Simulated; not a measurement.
Input:

Input:
```yaml
crystal:
  periodic: [false, false, false]
  atoms:
    - {symbol: C, position_ang: [-0.01250278, -0.16829834, 1.14391076]}
    - {symbol: N, position_ang: [0.06210633, 0.65089648, 0.00291556]}
    - {symbol: C, position_ang: [-0.01858037, -0.15746407, -1.14536995]}
    - {symbol: H, position_ang: [0.80260144, -0.95701479, 1.22954715]}
    - {symbol: H, position_ang: [0.04682900, 0.42338074, 2.07234418]}
    - {symbol: H, position_ang: [-0.96149308, -0.78871542, 1.23502697]}
    - {symbol: H, position_ang: [0.79603786, -0.94531417, -1.24279419]}
    - {symbol: H, position_ang: [0.03583597, 0.44297756, -2.06846351]}
    - {symbol: H, position_ang: [-0.96805666, -0.77701480, -1.23731438]}
basis:
  gaussian:
    orbitals: cc-pVTZ-DK
total_charge: -1
magnetization: {spin_polarized: false}
correlation: {method: ccsd_t, electrons: outside_noble_gas}
```

Task: Predict the final energy.

Result: -134.32598 Eh (X2C-CCSD(T)/cc-pVTZ-DK). The basis has 174 functions. The run takes very roughly 28 core-seconds.

It need not be the lowest isomer of its formula. Whether it binds its extra electron was not tested at this geometry.
